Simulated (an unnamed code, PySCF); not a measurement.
Pulling on the Al1–H2 bond in AlH3 (SMILES [AlH3]) (multiplicity 1 held, fragments rigid). Energies count from the point at 1.580 Å.
Geometry at that point (charge 0, multiplicity 1):
| atom | x (Å) | y (Å) | z (Å) |
|---|---|---|---|
| Al | 0.0000 | 0.0000 | 0.0000 |
| H | 1.5733 | -0.1462 | -0.0016 |
| H | -0.9132 | -1.2895 | 0.0010 |
| H | -0.6601 | 1.4356 | 0.0006 |

R- and RO- levels are restricted; in cc, def2 and unpolarised 6-31G sets they are followed outwards from rest. Unrestricted levels (U-) break spin symmetry where that is lower. Active spaces are followed from a long bond inwards. Curves can end on different states.

Frozen-core correlation. Rows in 6-31G* carry no dispersion term and start afresh at each structure (6-31G* with six Cartesian d functions).

The values were computed with the unnamed code; PySCF for 6-31G* rows.

| level | energy at R = 5.056 Å (kcal/mol) |
|---|---|
| R-HF/6-31G* | 161.55 |
| U-HF/cc-pV(T+d)Z | 68.13 |
| U-PBE/cc-pV(T+d)Z | 82.51 |
| R-B3LYP/6-31G* | 120.87 |
| R-wB97X-V/cc-pV(T+d)Z | [?] |
| U-wB97X-V/cc-pV(T+d)Z | 89.03 |
| R-CCSDT(Q)/cc-pV(T+d)Z | 86.87 |
| FIC-MRCISD on CASSCF(2,2)/cc-pV(T+d)Z | 86.76 |
| FIC-MRCISD+Q on CASSCF(2,2)/cc-pV(T+d)Z | 87.37 |

Problem. Complete the blanks.

Solution. 
- R-wB97X-V/cc-pV(T+d)Z, energy at R = 5.056 Å (kcal/mol): 144.35

Doubts at one or more of the structures used: a restricted determinant that unrestricted orbitals would lower (R-HF/6-31G*, R-B3LYP/6-31G*, R-wB97X-V/cc-pV(T+d)Z, R-CCSDT(Q)/cc-pV(T+d)Z); a spin-contaminated determinant (U-HF/cc-pV(T+d)Z, U-PBE/cc-pV(T+d)Z, U-wB97X-V/cc-pV(T+d)Z); other coupled-cluster roots lie near (R-CCSDT(Q)/cc-pV(T+d)Z); T1 above 0.05 (R-CCSDT(Q)/cc-pV(T+d)Z).
